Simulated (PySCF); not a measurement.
**AlH2F (SMILES [H][Al]([H])[F]) at MP2/def2-SVP**

Aim: the vertical ionisation energy of AlH2F at MP2/def2-SVP, from 2 runs. 

The calculation is run with PySCF 2.14.0.

**1. The structure to begin with**

AlH2F: 4 atoms, total charge 0, spin state singlet. As SMILES, `[H][Al]([H])[F]`. The shape comes from GFN2-xTB, which is rough for such elements, and wasn't checked as a minimum.

Bond lengths: Al1–F4 1.642 Å, Al1–H2 1.528 Å, Al1–H3 1.528 Å. Angles: H2–Al1–F4 119.2°, H3–Al1–F4 119.2°, H2–Al1–H3 121.7°.

**2. The energy at MP2/def2-SVP**

Input file job.py:

```python
from pyscf import gto, mp

mol = gto.M(
    atom='Al 0.019600 0.032680 0.000940; H 1.546910 -0.017870 0.014080; H -0.738990 1.358820 -0.019420; F -0.827520 -1.373630 0.004400',
    charge=0,
    spin=0,
    max_memory=1860,
    basis='def2-svp',
    verbose=4,
)

mf = mol.RHF()
mf.conv_tol = 1e-10
mf.kernel()
if not mf.converged:
    mf = mf.newton().run(mf.mo_coeff, mf.mo_occ)

pt = mp.MP2(mf, frozen=6).run()
energy = pt.e_tot
print('E = %.10f Eh' % energy)
```

The run is started by

```bash
$ OMP_NUM_THREADS=1 python job.py
```

The program printed:

```text
PySCF version 2.14.0

[INPUT] num. atoms = 4
[INPUT] num. electrons = 24
[INPUT] charge = 0
[INPUT] spin (= nelec alpha-beta = 2S) = 0
[INPUT] symmetry False subgroup None
[INPUT] Mole.unit = angstrom
[INPUT] Symbol           X                Y                Z      unit          X                Y                Z       unit  Magmom
[INPUT]  1 Al     0.019600000000   0.032680000000   0.000940000000 AA    0.037038632041   0.061756249751   0.001776342557 Bohr   0.0
[INPUT]  2 H      1.546910000000  -0.017870000000   0.014080000000 AA    2.923236239351  -0.033769405846   0.026607343834 Bohr   0.0
[INPUT]  3 H     -0.738990000000   1.358820000000  -0.019420000000 AA   -1.396488708792   2.567797652581  -0.036698481339 Bohr   0.0
[INPUT]  4 F     -0.827520000000  -1.373630000000   0.004400000000 AA   -1.563786162600  -2.595784496486   0.008314794948 Bohr   0.0

nuclear repulsion = 50.3982135964249
number of shells = 20
number of NR pGTOs = 74
number of NR cGTOs = 42
basis = def2-svp
ecp = {}

******** <class 'pyscf.scf.hf.RHF'> ********
method = RHF
initial guess = minao
damping factor = 0
level_shift factor = 0
DIIS = <class 'pyscf.scf.diis.CDIIS'>
diis_start_cycle = 1
diis_space = 8
diis_damp = 0
SCF conv_tol = 1e-10
SCF conv_tol_grad = None
SCF max_cycles = 50
direct_scf = True
direct_scf_tol = 1e-13
Set gradient conv threshold to 1e-05
Initial guess from minao.
init E= -342.075427182897
  HOMO = -0.340061818218937  LUMO = 0.0143805596237949  gap/eV = 9.64487
cycle= 1 E= -342.361371152051  delta_E= -0.286  |g|= 0.513  |ddm|= 1.64
  HOMO = -0.451918896343104  LUMO = 0.0445860974670871  gap/eV = 13.51059
cycle= 2 E= -342.401435225793  delta_E= -0.0401  |g|= 0.326  |ddm|= 0.563
  HOMO = -0.450100770122055  LUMO = 0.0507092706613186  gap/eV = 13.62774
cycle= 3 E= -342.418351716121  delta_E= -0.0169  |g|= 0.0266  |ddm|= 0.21
  HOMO = -0.444586483796079  LUMO = 0.055862663828977  gap/eV = 13.61791
cycle= 4 E= -342.418747335975  delta_E= -0.000396  |g|= 0.00394  |ddm|= 0.0573
  HOMO = -0.445163988913714  LUMO = 0.0553567626006357  gap/eV = 13.61986
cycle= 5 E= -342.41875676076  delta_E= -9.42e-06  |g|= 0.000676  |ddm|= 0.00935
  HOMO = -0.445309641685252  LUMO = 0.0552476619882447  gap/eV = 13.62086
cycle= 6 E= -342.418757051429  delta_E= -2.91e-07  |g|= 0.000127  |ddm|= 0.0015
  HOMO = -0.445303393666772  LUMO = 0.0552541005525686  gap/eV = 13.62086
cycle= 7 E= -342.4187570624  delta_E= -1.1e-08  |g|= 2.99e-05  |ddm|= 0.000278
  HOMO = -0.445301526470405  LUMO = 0.0552557063936083  gap/eV = 13.62086
cycle= 8 E= -342.418757062968  delta_E= -5.68e-10  |g|= 3.87e-06  |ddm|= 6.79e-05
  HOMO = -0.445301615173011  LUMO = 0.0552555123709997  gap/eV = 13.62085
cycle= 9 E= -342.418757062974  delta_E= -6.71e-12  |g|= 4.2e-07  |ddm|= 6.46e-06
  HOMO = -0.445301657569492  LUMO = 0.0552554781577665  gap/eV = 13.62085
Extra cycle  E= -342.418757062973  delta_E= 9.09e-13  |g|= 1.45e-07  |ddm|= 7.17e-07
converged SCF energy = -342.418757062973

******** <class 'pyscf.mp.mp2.RMP2'> ********
nocc = 6, nmo = 36
frozen orbitals 6
E(RMP2) = -342.674818784838  E_corr = -0.256061721864931
E(SCS-RMP2) = -342.674543165008  E_corr = -0.255786102034287
E_corr(same-spin) = -0.0594091894657267
E_corr(oppo-spin) = -0.196652532399204
E = -342.6748187848 Eh
```

It took 0.83 s on 1 thread of Arm Neoverse V1, shared host; peak memory 0.12 GiB.

**3. The doublet cation, same level**

Input file input.py:

```python
from pyscf import gto, scf, mp

mol = gto.M(
    atom='''
Al     0.019600     0.032680     0.000940
H      1.546910    -0.017870     0.014080
H     -0.738990     1.358820    -0.019420
F     -0.827520    -1.373630     0.004400
''',
    max_memory=1860,
    spin=1,
    basis='def2-svp',
    verbose=3,
    charge=1,
)

mf = scf.UHF(mol)
mf.conv_tol = 1e-10
mf.kernel()
if not mf.converged:
    mf = mf.newton().run(mf.mo_coeff, mf.mo_occ)

pt = mp.MP2(mf, frozen=6).run()
e_final = pt.e_tot
print('Final energy', e_final)
```

The run is started by

```bash
$ OMP_NUM_THREADS=1 python input.py
```

The program printed:

```text
converged SCF energy = -342.007735531355  <S^2> = 0.8252646  2S+1 = 2.0738993
E(UMP2) = -342.248035818415  E_corr = -0.240300287060547
E(SCS-UMP2) = -342.243825830722  E_corr = -0.236090299367474
Final energy -342.2480358184154
```

It took 0.89 s on 1 thread of Arm Neoverse V1, shared host; peak memory 0.12 GiB.

**4. What came out**

Level: MP2/def2-SVP, 6 core orbitals frozen.

| quantity | value |
| --- | --- |
| singlet AlH2F: total energy | -342.67482 Eh |
| singlet AlH2F: dipole moment (Hartree–Fock density) | 1.36 D |
| singlet AlH2F: HOMO energy (Hartree–Fock orbitals) | -12.12 eV |
| singlet AlH2F: LUMO energy (Hartree–Fock orbitals) | 1.50 eV |
| singlet AlH2F: HOMO–LUMO gap (Hartree–Fock orbitals) | 13.62 eV |
| singlet AlH2F: correlation energy (6 core orbitals frozen) | -256.1 mEh |
| doublet cation: total energy | -342.24804 Eh |
| doublet cation: HOMO energy (Hartree–Fock orbitals) (highest over α and β) | -20.04 eV |
| doublet cation: LUMO energy (Hartree–Fock orbitals) (lowest over α and β) | -10.32 eV |
| doublet cation: correlation energy (6 core orbitals frozen) | -240.3 mEh |
| doublet cation: ⟨S²⟩ of the reference determinant | 0.825 |
| vertical ionisation energy (to the doublet cation) | 11.613 eV |

What this shows: Removing an electron at fixed nuclei costs 11.61 eV (1121 kJ/mol). Mulliken charges (singlet AlH2F) of the mean-field density run from -0.54 on F4 to +1.08 on Al1.
